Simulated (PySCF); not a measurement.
One ligand changed at a time: Mo(CO)5L. Isolated molecules, 0 K electronic values unless said otherwise. One relaxed conformer stands for each flexible species; it need not be the lowest. Multiplicities are imposed; where one is given, others were not computed. Strings in code marks are SMILES.

Quantity: electronic binding energy of the ligand (relaxed singlet parts, no counterpoise or zero-point term), in eV.

A: H2S: [Mo(CO)5(H2S)]
B: NH3: [Mo(CO)5(NH3)]
C: O(CH3)2: [Mo(CO)5(O(CH3)2)]

Rank these by electronic binding energy of the ligand (relaxed singlet parts, no counterpoise or zero-point term) (lowest first), as TPSSh-D3(BJ)/def2-TZVP // BP86-D3(BJ)/def2-SVP (PySCF) gives it.

C (1.08 eV), A (1.19 eV), B (1.46 eV)
